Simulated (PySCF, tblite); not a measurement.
Isomers of C4H9OP, one GFN2-xTB conformer each. Single-point energies are computed at PBE0/pcSseg-1 (PySCF, gas phase, no added dispersion term), electronic only.

```tsv
SMILES	GFN2-xTB relative energy (kcal/mol)
C[C@H]1C[P@@H](=O)C1	14.7
O=[PH]1CCCC1	0.0
```

Conformers: `[CH3:1][C@H:2]1[CH2:3][P@@H:4](=[O:5])[CH2:6]1` with C1–C2–C3–P4 141°, C2–C3–P4–O5 -137°, C3–P4–C6–C2 16°, C1–C2–C6–P4 -141°; `[O:1]=[PH:2]1[CH2:3][CH2:4][CH2:5][CH2:6]1` with O1–P2–C3–C4 -141°, P2–C3–C4–C5 40°, C3–C4–C5–C6 -51°, C4–C5–C6–P2 37°.

What does PBE0/pcSseg-1 give for the same structures?

```json
{"SMILES": "O=[PH]1CCCC1", "PBE0/pcSseg-1 E (Eh)": "-573.99456", "PBE0/pcSseg-1 (kcal/mol)": "0.0", "GFN2-xTB (kcal/mol)": "0.0", "point group": "C1"}
{"SMILES": "C[C@H]1C[P@@H](=O)C1", "PBE0/pcSseg-1 E (Eh)": "-573.97422", "PBE0/pcSseg-1 (kcal/mol)": "12.8", "GFN2-xTB (kcal/mol)": "14.7", "point group": "Cs"}
```

Both levels put the same isomer lowest. As drawn, the higher has a four-membered ring, which the lower lacks.

Which frontier levels, dipoles and rotational constants go with these structures?

| SMILES | HOMO (eV, PBE0/pcSseg-1) | LUMO (eV) | dipole (D) | A, B, C (MHz) |
| --- | --- | --- | --- | --- |
| O=[PH]1CCCC1 | -7.46 | 0.79 | 4.31 | 5241, 2538, 1984 |
| C[C@H]1C[P@@H](=O)C1 | -7.67 | 0.88 | 4.25 | 7244, 1850, 1703 |

What happens when harmonic zero-point energies from GFN2-xTB frequencies are added?

```tsv
SMILES	ZPE (kcal/mol)	electronic (kcal/mol)	with ZPE (kcal/mol)
O=[PH]1CCCC1	77.8	0.0	0.0
C[C@H]1C[P@@H](=O)C1	77.0	12.8	11.9
```

The zero-point energies span 0.8 kcal/mol. The order is unchanged.

Time and hardware: of two of the runs behind this (PBE0/pcSseg-1 NMR shielding; inputs of 15 atoms), the shorter took 9.4 s of wall time and the longer 47 s, on one thread (processor not recorded).
